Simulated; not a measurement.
in.yaml

```yaml
crystal:
  periodic: [false, false, false]
  atoms:
    - {symbol: Ge, position_ang: [0.084376, 0.005225, 1.674398]}
    - {symbol: N, position_ang: [-0.080498, 0.013599, -0.275309]}
    - {symbol: N, position_ang: [-0.003878, -0.018825, -1.399089]}
basis:
  gaussian: {orbitals: cc-pVDZ, point_charges: [{charge: 0.50, position_ang: [4.781, -0.179, 0.890]}]}
magnetization: {spin_polarized: true, initial_magnetization: 2}
correlation: {method: ccsd, electrons: valence}
accuracy: high
scf: {lower_state_search: off}
```

```sh
$ dft run in.yaml --threads 1 --pin off --events-out ev --progress --plain --max-ram 2393MiB
```

Output:

```
these checks for a lower state are left out or cut short: stability, starts, cluster_reference, orbital_swaps, neighbouring_geometries, increment
1082 factors; integrals over basis functions are off by at most 4.4e-9 eV
mean field evaluation 1: about -59432.0580 eV, gradient 1.7e1 eV
mean field evaluation 2: about -59432.1730 eV, gradient 1.6e1 eV
mean field evaluation 4: about -59435.2345 eV, gradient 4.6e0 eV
mean field evaluation 8: about -59435.7611 eV, gradient 5.8e-1 eV
mean field evaluation 16: about -59435.8048 eV, gradient 5.6e-5 eV
mean field -59435.80482314 eV, -2184.2255402150 hartree, gradient 3.9e-8 eV, S^2 2.229538; 0 other end points of the search recorded, 0 dependent functions left out
11 core orbitals not correlated: weight in the atoms' cores, before any rotation towards them, 1.000 or more for the frozen orbitals, at most 0.000 for the correlated occupied ones
reference -59435.80482314 eV, -2184.2255402150 hartree; 13, 11 occupied and 31, 33 virtual orbitals, 1082 factors
second order -9.84963513 eV of doubles, -0.00000000 eV of singles
cycle   1  -9.92252350 eV  change   -7.3e-2 eV  update   1.2e-1
cycle   2  -10.49494093 eV  change   -5.7e-1 eV  update   5.1e-2
cycle   3  -10.71780851 eV  change   -2.2e-1 eV  update   3.5e-2
cycle   4  -10.73873352 eV  change   -2.1e-2 eV  update   1.4e-2
cycle   5  -10.74914978 eV  change   -1.0e-2 eV  update   5.0e-3
...
cycle  17  -10.75182795 eV  change   -3.6e-7 eV  update   3.4e-7
cycle  18  -10.75182829 eV  change   -3.4e-7 eV  update   1.6e-7
cycle  19  -10.75182834 eV  change   -5.0e-8 eV  update   7.6e-8
cycle  20  -10.75182824 eV  change    9.2e-8 eV  update   4.7e-8
cycle  21  -10.75182816 eV  change    8.5e-8 eV  update   1.2e-7
cycle  22  -10.75182814 eV  change    1.9e-8 eV  update   4.6e-8
cycle  23  -10.75182813 eV  change    1.2e-8 eV  update   1.8e-8
cycle  24  -10.75182812 eV  change    6.8e-9 eV  update   9.6e-9
cycle  25  -10.75182812 eV  change    4.0e-9 eV  update   4.3e-9
cycle  26  -10.75182812 eV  change   7.3e-10 eV  update   1.8e-9
Total energy: -59446.55665126 eV, -2184.6206626104 hartree
Checks for a lower state left out: stability, starts, cluster_reference, orbital_swaps, neighbouring_geometries, increment
```

Ran on 1 thread of Arm Neoverse V1, shared host: 9 s wall, 0.25 GiB peak host memory.
